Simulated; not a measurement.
Input:
A basis named .json is the Basis Set Exchange file of that set.

Input:
```yaml
crystal:
  periodic: [false, false, false]
  atoms:
    - {symbol: S, position_ang: [-0.00745418, 0.00930076, 1.18886061]}
    - {symbol: C, position_ang: [-0.00314603, 1.23475990, -0.01554078]}
    - {symbol: C, position_ang: [0.00321953, -1.23485160, 0.00381953]}
    - {symbol: C, position_ang: [0.00610781, 0.70120956, -1.27203811]}
    - {symbol: C, position_ang: [0.00977370, -0.72102529, -1.26088861]}
    - {symbol: H, position_ang: [-0.00764255, 2.27441778, 0.26701165]}
    - {symbol: H, position_ang: [0.00407084, -2.26996127, 0.30263693]}
    - {symbol: H, position_ang: [0.01016329, 1.29868792, -2.17207880]}
    - {symbol: H, position_ang: [0.01694535, -1.33251200, -2.15145173]}
basis:
  gaussian:
    orbitals: aug-cc-pV_D+d_Z.json
total_charge: 1
magnetization: {spin_polarized: true, initial_magnetization: 1}
correlation: {method: ccsd_t, electrons: outside_noble_gas}
```

### Question
Predict the final energy.

### Answer
-551.76247 Eh (CCSD(T)/aug-cc-pV(D+d)Z). The basis has 160 functions.

This state (charge 1, doublet) is run at the relaxed geometry of the species with charge 0 and multiplicity 1.
